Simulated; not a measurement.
Input file:

```yaml
crystal:
  periodic: [false, false, false]
  atoms:
    - {symbol: H, position_ang: [-1.956220, 0.000000, 0.000000]}
    - {symbol: H, position_ang: [-1.263220, 0.000000, 0.000000]}
    - {symbol: C, position_ang: [0.171780, 0.000000, 0.000000]}
    - {symbol: H, position_ang: [0.586248, 0.000000, 0.996161]}
    - {symbol: H, position_ang: [0.586248, 0.000000, -0.996161]}
basis:
  gaussian: {orbitals: def2-SVPD}
magnetization: {spin_polarized: true, initial_magnetization: 2}
hamiltonian: {pseudopotentials: {relativity: scalar}}
correlation: {method: bccd_t, electrons: all}
```

```sh
$ dft run in.yaml --threads 1 --pin off --events-out ev --progress --plain --max-ram 2393MiB
```

Output:

```
519 factors; integrals over basis functions are off by at most 1.1e-3 eV
mean field evaluation 1: about -1087.4415 eV, gradient 1.0e1 eV
mean field evaluation 2: about -1087.4411 eV, gradient 1.0e1 eV
mean field evaluation 4: about -1088.3723 eV, gradient 1.3e0 eV
mean field evaluation 8: about -1088.3967 eV, gradient 4.2e-4 eV
mean field evaluation 16: about -1088.3971 eV, gradient 1.5e-1 eV
mean field -1088.39674965 eV, -39.9978428080 hartree, gradient 1.3e-6 eV, S^2 2.029496; 0 other end points of the search recorded, 0 dependent functions left out
reference -1088.39674965 eV, -39.9978428080 hartree; 6, 4 occupied and 46, 48 virtual orbitals, 519 factors
second order -3.75807792 eV of doubles, -0.00000000 eV of singles
cycle   1  -4.31018830 eV  change   -5.5e-1 eV  update   4.9e-2
cycle   2  -4.49998092 eV  change   -1.9e-1 eV  update   2.0e-2
cycle   3  -4.51118872 eV  change   -1.1e-2 eV  update   7.3e-3
cycle   4  -4.50915824 eV  change    2.0e-3 eV  update   2.5e-3
cycle   5  -4.50905272 eV  change    1.1e-4 eV  update   9.6e-4
cycle   6  -4.50926420 eV  change   -2.1e-4 eV  update   3.4e-4
cycle   7  -4.50926266 eV  change    1.5e-6 eV  update   1.2e-4
cycle   8  -4.50925000 eV  change    1.3e-5 eV  update   3.7e-5
cycle   9  -4.50924382 eV  change    6.2e-6 eV  update   1.2e-5
perturbative correction -0.09679560 eV, -0.0035571727 hartree
Total energy: -1093.00278907 eV, -40.1671116345 hartree
Relativity: scalar
```

Ran on 1 thread of Arm Neoverse V1, shared host: 1.8 s wall, 0.2 GiB peak host memory.
